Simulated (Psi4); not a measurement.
C2H2Cl (SMILES [CH-]=CCl), charge -1, singlet, at the geometry of the source list (a gas-phase anion, which may not be bound at this level); HF/6-31G** in Psi4.

The Psi4 input:
```
memory 2 GB

molecule {
-1 1
C    -0.30653300   -0.14551000    0.00000000
C     0.99669000    0.12698100    0.00000000
Cl   -0.93808800   -1.75650600    0.00000000
H    -1.07763100    0.61543700    0.00000000
H     1.32556300    1.15959900    0.00000000
}

set {
  basis 6-31g**
  reference uhf
  stability_analysis follow
  scf_type pk
}

energy('scf')
print_variables()
```

Problem. Write the output that Psi4 gives for this input, abridged.

Solution. 
```
   => Loading Basis Set <=

    Name: 6-31G**
    Role: ORBITAL
    Keyword: BASIS

         ---------------------------------------------------------
                                   SCF
               by Justin Turney, Rob Parrish, Andy Simmonett
                          and Daniel G. A. Smith
                              UHF Reference
         ---------------------------------------------------------

  ==> Geometry <==

    Molecular point group: cs
    Full point group: Cs

    Geometry (in Angstrom), charge = -1, multiplicity = 1:

       Center              X                  Y                   Z               Mass
    ------------   -----------------  -----------------  -----------------  -----------------
         C            0.091471475002     0.835992170871     0.000000000000    12.000000000000
         C            1.394694475002     1.108483170871     0.000000000000    12.000000000000
         CL          -0.540083524998    -0.775003829129     0.000000000000    34.968852682000
         H           -0.679626524998     1.596939170871     0.000000000000     1.007825032230
         H            1.723567475002     2.141101170871     0.000000000000     1.007825032230

  Running in cs symmetry.

  Rotational constants: A =      2.47917  B =      0.20652  C =      0.19064 [cm^-1]
  Rotational constants: A =  74323.77179  B =   6191.28853  C =   5715.20302 [MHz]
  Nuclear repulsion =   80.799431996732707

  Charge       = -1
  Multiplicity = 1
  Electrons    = 32
  Nalpha       = 16
  Nbeta        = 16

  ==> Algorithm <==

  SCF Algorithm Type is PK.
  DIIS enabled.
  MOM disabled.
  Fractional occupation disabled.
  Guess Type is SAD.
  Energy threshold   = 1.00e-06
  Density threshold  = 1.00e-06
  Integral threshold = 1.00e-12

  ==> Primary Basis <==

  Basis Set: 6-31G**
    Blend: 6-31G**
    Number of shells: 26
    Number of basis functions: 59
    Number of Cartesian functions: 59
    Spherical Harmonics?: false
    Max angular momentum: 2

  ==> Integral Setup <==

  Using in-core PK algorithm.
   Calculation information:
      Number of atoms:                   5
      Number of AO shells:              26
      Number of primitives:             67
      Number of atomic orbitals:        59
      Number of basis functions:        59

      Integral cutoff                 1.00e-12
      Number of threads:                 1

  Performing in-core PK
  Using 3134670 doubles for integral storage.
  We computed 58405 shell quartets total.
[...]

    Wavefunction stable under totally symmetric rotations.
    Lowest totally symmetric eigenvalue: 0.033682
    Lowest UHF->UHF stability eigenvalues:
      Ap 0.033682       App 0.055840

    Stability analysis over.

  ==> Post-Iterations <==

   @Spin Contamination Metric:  -6.394884622E-14
   @S^2 Expected:                0.000000000E+00
   @S^2 Observed:               -6.394884622E-14
   @S   Expected:                0.000000000E+00
   @S   Observed:                0.000000000E+00

    Orbital Energies [Eh]
    ---------------------

    Alpha Occupied:

[...]
      13Ap    -0.057347

    Alpha Virtual:

[...]
      44Ap     5.079982

    Beta Occupied:

[...]
      13Ap    -0.057347

    Beta Virtual:

[...]
      44Ap     5.079982

    Final Occupation by Irrep:
             Ap   App
    DOCC [    13,    3 ]
    SOCC [     0,    0 ]
    NA   [    13,    3 ]
    NB   [    13,    3 ]

  @UHF Final Energy:  -536.26296344584296

   => Energetics <=

    Nuclear Repulsion Energy =             80.7994319967327073
    One-Electron Energy =                -906.4815294852558054
    Two-Electron Energy =                 289.4191340426801844
    Total Energy =                       -536.2629634458429564

  UHF NO Occupations:
  HONO-2 :    3App 2.0000000
  HONO-1 :   12 Ap 2.0000000
  HONO-0 :   13 Ap 2.0000000
  LUNO+0 :   14 Ap 0.0000000
  LUNO+1 :   15 Ap 0.0000000
  LUNO+2 :   16 Ap 0.0000000
  LUNO+3 :    4App 0.0000000

Computation Completed

Properties will be evaluated at   0.000000,   0.000000,   0.000000 [a0]

Properties computed using the SCF density matrix

 Multipole Moments:

 ------------------------------------------------------------------------------------
     Multipole            Electronic (a.u.)      Nuclear  (a.u.)        Total (a.u.)
 ------------------------------------------------------------------------------------

 L = 1.  Multiply by 2.5417464519 to convert [e a0] to [Debye]
 Dipole X            :         -3.0019963            1.4730731           -1.5289232
 Dipole Y            :         -4.6735682            4.2137629           -0.4598053
 Dipole Z            :          0.0000000            0.0000000            0.0000000
 Magnitude           :                                                    1.5965673

 ------------------------------------------------------------------------------------

  Variable Map:
  ----------------------------------------------------------------------------
[...]
[...]
```
